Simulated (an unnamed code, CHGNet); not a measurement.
**Volume per atom of chalcopyrite ZnSiP2 at several levels of theory**

No measured value is used here.

```json
[
 {"level (code)": "CHGNet 0.3.0 (CHGNet)", "value (Å³/atom)": "19.30"},
 {"level (code)": "LDA (unnamed code)", "value (Å³/atom)": "18.26"},
 {"level (code)": "PBE (unnamed code)", "value (Å³/atom)": "19.34"},
 {"level (code)": "PBE-D3(BJ) (unnamed code)", "value (Å³/atom)": "___"}
]
```

### Question
Fill in the missing entries.

### Answer

- PBE-D3(BJ) (unnamed code), value (Å³/atom): 18.66

The unnamed code's density-functional and Hartree–Fock values are scalar-relativistic unless marked +SOC, with PAW data made under PBE.

Machine-learned potentials (CHGNet 0.3.0) are trained on DFT data, which may include these solids.
